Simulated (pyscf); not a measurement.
**Concerted two-bond exchange: H₃C–F + Cl• → •H₂C–Cl + HF**

Gas phase, doublet surface, charge 0. Bonds broken: C1–F2, C1–H5. Bonds formed: C1–Cl6, F2–H5. Structures and frequencies: ωB97X-D3(BJ)/def2-SVP in PySCF. Correlated levels are frozen-core, on RHF or UHF. ΔMP2 is the change of the MP2 total energy from the triple- to the quadruple-zeta basis.

Transition state (Å):

```xyz
6

C     -1.1456    -0.1686    -0.1417
F     -1.2149    -0.8743     1.4647
H     -0.8384    -1.0776    -0.6543
H     -2.1945     0.1161    -0.1895
H     -0.4450     0.3586     0.5498
Cl    -0.3746     1.2087    -1.4307
```

One imaginary mode, 1093i cm⁻¹; descent along it reached the two sides named.

```json
[
 {"bond": "C1–F2", "change": "breaks", "reactant side (Å)": "1.369", "saddle": "1.756", "product side": "2.9"},
 {"bond": "C1–H5", "change": "breaks", "reactant side (Å)": "1.109", "saddle": "1.117", "product side": "2.215"},
 {"bond": "C1–Cl6", "change": "forms", "reactant side (Å)": "3.2", "saddle": "2.038", "product side": "1.696"},
 {"bond": "F2–H5", "change": "forms", "reactant side (Å)": "2.027", "saddle": "1.717", "product side": "0.928"}
]
```

Electronic energies relative to the separated reactants (kcal/mol):

```json
[
 {"level": "ωB97X-D3(BJ)/def2-TZVP", "barrier": "41.5", "reaction energy": "-4.9", "reverse barrier": "46.4"},
 {"level": "PBE/def2-TZVP", "barrier": "24.8", "reaction energy": "-8.8", "reverse barrier": "33.6"},
 {"level": "r²SCAN/def2-TZVP", "barrier": "29.7", "reaction energy": "-9.1", "reverse barrier": "38.8"},
 {"level": "B3LYP-D3(BJ)/def2-TZVP", "barrier": "35.1", "reaction energy": "-4.5", "reverse barrier": "39.6"},
 {"level": "PBE0-D3(BJ)/def2-TZVP", "barrier": "35.4", "reaction energy": "-7.4", "reverse barrier": "42.9"},
 {"level": "M06-2X/def2-TZVP", "barrier": "43.9", "reaction energy": "-4.4", "reverse barrier": "48.3"},
 {"level": "ωB97M-D3(BJ)/def2-TZVP", "barrier": "41.3", "reaction energy": "-5.1", "reverse barrier": "46.4"},
 {"level": "HF/def2-TZVP", "barrier": "65.4", "reaction energy": "+4.1", "reverse barrier": "61.3"},
 {"level": "MP2/def2-QZVPP", "barrier": "54.5", "reaction energy": "-9.2", "reverse barrier": "63.7"},
 {"level": "CCSD/def2-TZVPP", "barrier": "50.7", "reaction energy": "-3.8", "reverse barrier": "54.5"},
 {"level": "CCSD(T)/def2-TZVPP", "barrier": "46.2", "reaction energy": "-5.2", "reverse barrier": "51.3"},
 {"level": "CCSD(T)/def2-TZVPP + ΔMP2(QZVPP)", "barrier": "45.3", "reaction energy": "-6.7", "reverse barrier": "52.0"}
]
```

With CCSD(T)/def2-TZVPP + ΔMP2(QZVPP) energies and thermal terms (ideal gas, 1 atm, RRHO with modes under 100 cm⁻¹ raised to 100, one conformer, R ln 2 for rigid chiral ones), in kcal/mol:

| T (K) | ΔH‡ | ΔG‡ | ΔH | ΔG |
|---|---|---|---|---|
| 298 | 43.2 | 50.0 | -10.2 | -13.2 |
| 600 | 43.4 | 56.7 | -9.3 | -16.6 |
| 900 | 43.5 | 63.3 | -9.1 | -20.3 |
| 1200 | 43.5 | 69.9 | -9.2 | -24.0 |

The same reactants have a lower exit, to •H₂C–F + HCl (barrier +3.5 kcal/mol at ωB97M-D3(BJ), against +41.3 kcal/mol here). One saddle was located; it need not be the lowest between these sides. The CCSD(T) − MP2 part came from the unnamed code, without density fitting, on the same reference. A UHF reference is spin-contaminated (<S²> up to 0.88), which harms MP2 most. Left out: orbital degeneracy and the spin-orbit lowering of Cl.
